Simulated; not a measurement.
Born–Oppenheimer molecular dynamics of H₆OSi (8 atoms, charge 0, multiplicity 1). It starts at the highest image of a converged band. Of that band: Neighbouring images differ by up to 1.3 eV, so the band resolves the path poorly. A vibrational analysis at the climbing image gives one clearly imaginary mode, 1113i cm⁻¹: a first-order saddle point.

Level of theory: RKS PBE-D4/def2-SVP.

* ensemble: NVE (velocity Verlet)
* time step: 0.5 fs
* steps asked: 200
* starting velocities drawn for: 100 K
* seed: 2813

Frames 2.5 fs apart, positions in Å, forces in eV/Å.

Velocities at 15.0 fs (Å/ps):

```
Si 2.28 0.98 -0.37
H 8.39 -5.98 -18.40
H -4.31 7.76 -6.15
H 7.31 -4.88 -1.10
H -12.23 -3.25 13.95
O -2.56 -1.43 1.61
H 0.27 3.43 -5.71
H -22.44 -1.86 2.16
```

```xyz
8
Properties=species:S:1:pos:R:3:forces:R:3 time_fs=15.0 energy_less_start_eV=-0.022 T=128
Si -0.212 0.081 -0.127 0.96 0.42 -0.51
H -0.127 0.663 1.409 0.19 0.10 0.07
H 1.080 -0.697 0.051 0.00 0.12 -0.11
H -0.116 1.484 -0.687 0.18 -0.10 -0.13
H -0.811 -0.649 -1.342 -0.07 -0.09 0.19
O -1.855 -0.347 0.778 -0.96 0.20 0.37
H -2.137 -1.254 0.986 -0.14 -0.46 -0.01
H -1.379 0.114 1.567 -0.16 -0.20 0.14
8
Properties=species:S:1:pos:R:3:forces:R:3 time_fs=17.5 energy_less_start_eV=-0.069 T=189
Si -0.206 0.084 -0.129 0.79 0.48 -0.47
H -0.100 0.652 1.367 0.12 0.16 0.24
H 1.073 -0.677 0.032 0.35 -0.12 -0.15
H -0.092 1.470 -0.696 0.17 0.07 -0.29
H -0.844 -0.660 -1.302 -0.07 -0.12 0.04
O -1.863 -0.350 0.782 -1.11 0.13 0.27
H -2.142 -1.263 0.973 -0.13 -0.39 0.04
H -1.439 0.103 1.578 -0.12 -0.21 0.32
8
Properties=species:S:1:pos:R:3:forces:R:3 time_fs=20.0 energy_less_start_eV=-0.136 T=276
Si -0.197 0.088 -0.131 0.78 0.46 -0.42
H -0.067 0.650 1.338 0.00 0.14 0.29
H 1.085 -0.662 0.004 0.43 -0.20 -0.20
H -0.059 1.460 -0.721 0.13 0.10 -0.35
H -0.880 -0.678 -1.261 -0.01 -0.10 -0.05
O -1.875 -0.353 0.788 -1.31 -0.65 0.52
H -2.153 -1.291 0.961 0.12 0.49 -0.11
H -1.507 0.080 1.608 -0.13 -0.22 0.32
8
Properties=species:S:1:pos:R:3:forces:R:3 time_fs=22.5 energy_less_start_eV=-0.235 T=403
Si -0.187 0.093 -0.135 1.05 0.39 -0.38
H -0.034 0.655 1.326 -0.12 0.05 0.14
H 1.121 -0.659 -0.036 0.13 -0.07 -0.23
H -0.018 1.456 -0.767 0.04 -0.07 -0.27
H -0.917 -0.702 -1.222 0.10 -0.01 -0.03
O -1.893 -0.357 0.796 -1.02 -0.21 0.89
H -2.159 -1.296 0.943 0.02 0.20 -0.10
H -1.583 0.043 1.655 -0.20 -0.27 -0.02
8
Properties=species:S:1:pos:R:3:forces:R:3 time_fs=25.0 energy_less_start_eV=-0.318 T=511
Si -0.175 0.098 -0.139 1.37 0.31 -0.39
H -0.007 0.664 1.322 -0.18 -0.06 -0.11
H 1.165 -0.659 -0.089 -0.24 0.11 -0.19
H 0.025 1.446 -0.828 -0.07 -0.26 -0.11
H -0.948 -0.727 -1.184 0.22 0.10 0.02
O -1.914 -0.363 0.807 -0.73 0.56 1.02
H -2.165 -1.292 0.920 -0.22 -0.60 -0.09
H -1.671 -0.010 1.702 -0.17 -0.16 -0.15
8
Properties=species:S:1:pos:R:3:forces:R:3 time_fs=27.5 energy_less_start_eV=-0.403 T=620
Si -0.159 0.105 -0.144 1.48 0.22 -0.46
H 0.009 0.669 1.311 -0.18 -0.11 -0.27
H 1.195 -0.654 -0.153 -0.39 0.18 -0.09
H 0.065 1.422 -0.896 -0.14 -0.29 0.03
H -0.966 -0.746 -1.146 0.26 0.15 0.04
O -1.938 -0.367 0.822 -0.92 -0.23 0.85
H -2.182 -1.315 0.890 -0.06 0.03 -0.22
H -1.768 -0.071 1.743 -0.05 0.04 0.12
8
Properties=species:S:1:pos:R:3:forces:R:3 time_fs=30.0 energy_less_start_eV=-0.491 T=734
Si -0.141 0.112 -0.150 1.33 0.11 -0.60
H 0.014 0.668 1.285 -0.13 -0.05 -0.20
H 1.204 -0.639 -0.222 -0.24 0.10 0.03
H 0.096 1.382 -0.963 -0.17 -0.13 0.07
H -0.969 -0.756 -1.105 0.17 0.11 0.01
O -1.965 -0.371 0.840 -1.02 -0.83 0.90
H -2.203 -1.338 0.847 0.08 0.64 -0.21
H -1.869 -0.131 1.788 -0.04 0.04 0.00
8
Properties=species:S:1:pos:R:3:forces:R:3 time_fs=32.5 energy_less_start_eV=-0.573 T=839
Si -0.120 0.119 -0.157 1.02 0.02 -0.82
H 0.012 0.664 1.248 -0.05 0.07 0.07
H 1.199 -0.618 -0.290 0.13 -0.08 0.13
H 0.117 1.334 -1.027 -0.16 0.14 0.04
H -0.962 -0.760 -1.064 0.00 0.00 -0.05
O -1.996 -0.379 0.861 -0.81 -0.07 1.12
H -2.220 -1.329 0.793 -0.09 -0.02 -0.13
H -1.972 -0.189 1.832 -0.04 -0.06 -0.36
8
Properties=species:S:1:pos:R:3:forces:R:3 time_fs=35.0 energy_less_start_eV=-0.624 T=905
Si -0.096 0.126 -0.166 0.76 -0.06 -1.07
H 0.007 0.665 1.216 0.01 0.18 0.34
H 1.201 -0.602 -0.350 0.41 -0.20 0.20
H 0.129 1.294 -1.087 -0.15 0.33 0.04
H -0.955 -0.763 -1.025 -0.15 -0.10 -0.07
O -2.030 -0.387 0.887 -0.67 0.30 0.73
H -2.242 -1.320 0.730 -0.18 -0.37 -0.06
H -2.077 -0.249 1.858 -0.03 -0.08 -0.10
8
Properties=species:S:1:pos:R:3:forces:R:3 time_fs=37.5 energy_less_start_eV=-0.687 T=986
Si -0.071 0.133 -0.178 0.75 -0.11 -1.19
H 0.003 0.676 1.202 0.04 0.16 0.27
H 1.226 -0.596 -0.398 0.33 -0.14 0.28
H 0.131 1.272 -1.145 -0.16 0.32 0.13
H -0.956 -0.773 -0.991 -0.15 -0.09 0.00
O -2.067 -0.393 0.915 -0.70 -0.46 0.04
H -2.274 -1.325 0.665 -0.01 0.46 0.24
H -2.185 -0.315 1.878 -0.08 -0.14 0.22
8
Properties=species:S:1:pos:R:3:forces:R:3 time_fs=40.0 energy_less_start_eV=-0.763 T=1084
Si -0.044 0.140 -0.192 0.86 -0.13 -1.11
H 0.002 0.696 1.202 0.04 0.00 -0.08
H 1.270 -0.599 -0.430 0.00 0.05 0.34
H 0.124 1.269 -1.194 -0.16 0.17 0.28
H -0.965 -0.786 -0.956 -0.02 0.02 0.12
O -2.107 -0.402 0.943 -0.67 -0.37 0.39
H -2.307 -1.309 0.614 -0.03 0.42 0.33
H -2.297 -0.390 1.908 -0.02 -0.17 -0.26
8
Properties=species:S:1:pos:R:3:forces:R:3 time_fs=42.5 energy_less_start_eV=-0.836 T=1179
Si -0.016 0.146 -0.208 0.86 -0.12 -0.94
H 0.002 0.716 1.198 0.03 -0.14 -0.36
H 1.313 -0.598 -0.442 -0.24 0.20 0.33
H 0.107 1.276 -1.227 -0.13 0.04 0.35
H -0.975 -0.799 -0.914 0.14 0.13 0.18
O -2.148 -0.411 0.974 -0.53 0.38 0.94
H -2.343 -1.272 0.579 -0.19 -0.41 -0.05
H -2.410 -0.473 1.923 0.07 -0.07 -0.46
```

Of the whole run (100 fs, mean temperature of the second half 1581 K): The conserved energy stayed within 0.037 meV per atom of its start (net change 0.018 meV per atom), so the integration is sound. The kinetic energy rose, since the run started high on the potential surface and went downhill. It ends in pieces (H2O + H4Si), so much of that is their flight and rotation, not heat. A run of 0.1 ps of so small a system gives no equilibrium averages. The orbitals stay closed-shell, which can raise the energy where a bond breaks towards radicals; this wasn't checked here.

The run took 3.3 min on 1 thread of Arm Neoverse V2 (shared host), peak memory 0.1 GiB.
